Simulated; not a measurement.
A structure drawn as `FCC1CC1`, with this starting geometry:

```xyz
12

F    -2.229   -0.739   -0.403
C    -0.994   -0.558   -0.934
C    -0.065   -0.517    0.211
C     0.227    0.840    0.980
C     1.267    0.240    0.114
H    -0.719   -1.387   -1.615
H    -0.999    0.390   -1.508
H    -0.024   -1.392    0.797
H    -0.361    1.722    0.587
H     0.278    0.771    2.026
H     1.476    0.782   -0.840
H     2.143   -0.152    0.584
```

Total charge 0; spin multiplicity 1.

(1) Does it keep its bonds when the program relaxes it at PBE-D4/def2-SVP and then PBE0-D4/def2-TZVP?

(2) Give the relaxed structure. (An estimate is asked.)

Atoms count as bonded under 1.1 times the sum of their covalent radii (H–H under 0.85 Å, pairs among N, O and F under 1.55 Å), and a drawn bond as lost past 1.3 times.

Results:

(1) Yes, every drawn bond is still there and no new one forms.

(2) The calculation gave: 
Z-matrix (Å, degrees):
```
C
C 1 1.488
F 1 1.387 2 111.0
H 1 1.096 2 110.6 3 119.3
H 1 1.095 2 111.6 3 -119.4
C 2 1.500 1 118.3 3 -150.8
C 2 1.497 1 119.3 3 -81.3
H 2 1.085 1 114.9 3 64.9
H 6 1.084 2 117.8 1 1.4
H 6 1.082 2 117.9 1 -142.1
H 7 1.082 2 117.9 1 144.0
H 7 1.083 2 117.4 1 0.6
```
All modes are real.

Wall times of runs on this molecule (12 atoms): PBE0-D4/def2-SVP single point, 0.9 s; PBE0-D4/def2-TZVP relaxation, 20 s; PBE0-D4/def2-TZVP vibrational analysis, 2.2 min. They ran on 4 threads of Arm Neoverse V1 (where recorded). Some hosts were shared, so the times are rough. The program was a development build.
